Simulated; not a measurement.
Reaction (substitution at a C–C bond): `FCC1(F)CC1` + NH₃ → `NC1(F)CC1` + fluoromethane

Computed with an electronic-structure code on PBE0-D4/def2-TZVP structures; ΔE is electronic, products minus reactants. CBS: MP2 limit from def2 TZ/QZ plus the TZ coupled-cluster correction, frozen cores. This one scheme is used for every species. Functionals use def2-TZVPP. One conformer a species, not always the lowest.

`FCC1(F)CC1`:

Cartesian coordinates in Å:
```
F 0.651 1.344 1.382
C -0.291 0.339 1.407
C -0.347 -0.342 0.070
F -1.288 -1.337 0.114
C -0.200 0.392 -1.208
C 0.859 -0.590 -0.752
H -1.263 0.780 1.648
H -0.014 -0.378 2.185
H -0.846 0.082 -2.019
H 0.028 1.449 -1.164
H 1.805 -0.198 -0.399
H 0.906 -1.542 -1.265
```

NH₃:

```xyz
4

N    -0.082    0.026   -0.268
H    -0.155   -0.931    0.056
H     0.881    0.310   -0.141
H    -0.644    0.594    0.354
```

`NC1(F)CC1`:

Cartesian coordinates in Å:
```
N 0.075 1.534 0.049
C -0.318 0.224 -0.229
F -1.443 0.111 -1.038
C 0.696 -0.837 -0.433
C -0.191 -0.833 0.801
H -0.639 2.045 0.552
H 0.326 2.041 -0.790
H 1.737 -0.567 -0.313
H 0.480 -1.582 -1.187
H -0.977 -1.575 0.840
H 0.254 -0.560 1.748
```

`CF`:

```xyz
5

C    -0.034   -0.051    0.002
F     0.733    1.092   -0.036
H    -0.522   -0.122    0.977
H     0.610   -0.919   -0.155
H    -0.788   -0.001   -0.787
```

```json
{"level": "B2PLYP", "ΔE (kJ/mol)": "9.3"}
{"level": "PBE", "ΔE (kJ/mol)": "6.6"}
{"level": "SCS-MP2/def2-TZVPP", "ΔE (kJ/mol)": "12.4"}
{"level": "CCSD(T)/def2-TZVPP", "ΔE (kJ/mol)": "14.0"}
{"level": "HF/def2-QZVPP", "ΔE (kJ/mol)": "7.2"}
{"level": "MP2/def2-QZVPP", "ΔE (kJ/mol)": "14.3"}
{"level": "SCS-MP2/def2-QZVPP", "ΔE (kJ/mol)": "12.9"}
{"level": "MP2/CBS(def2)", "ΔE (kJ/mol)": "14.7"}
```

Question: What does CCSD(T)/CBS give? (Estimate.)

Answer: Computed: +14.9 kJ/mol. The listed levels differ from it by -5.6, -8.3, -2.5, -0.9, -7.7, -0.6, -2.0, -0.2 kJ/mol.

Largest T1 diagnostic among the species: 0.010.

In def2-TZVPP, CCSD(T) changes the Hartree–Fock value by +6.8 kJ/mol (the triples alone add +0.4 kJ/mol) and MP2 changes it by +6.6 kJ/mol.

CCSD(T)/CBS has its own doubt, a few kJ/mol and more with outer-core shells, so smaller differences from it don't rank the levels.

Wall-clock times of runs on species here (4 to 12 atoms): PBE0-D4/def2-TZVPP single point (4 runs), 0.46 to 2.4 s each on 2 to 4 threads; PBE0-D4/def2-TZVP vibrational analysis (2 runs), 7.5 s each on 2 threads; PBE0-D4/def2-TZVP relaxation (4 runs), 2.4 to 22 s each on 2 to 4 threads; CCSD(T)/def2-QZVPP single point (2 runs), 10 to 16 s each on 2 threads; MP2/def2-QZVPP single point (2 runs), 21 s each on 4 threads; CCSD(T)/def2-TZVPP single point (4 runs), 1.5 s to 3.7 min each on 2 to 4 threads. They ran on various AMD EPYC and Arm Neoverse processors (where recorded). Some hosts were shared, and the program was a development build.
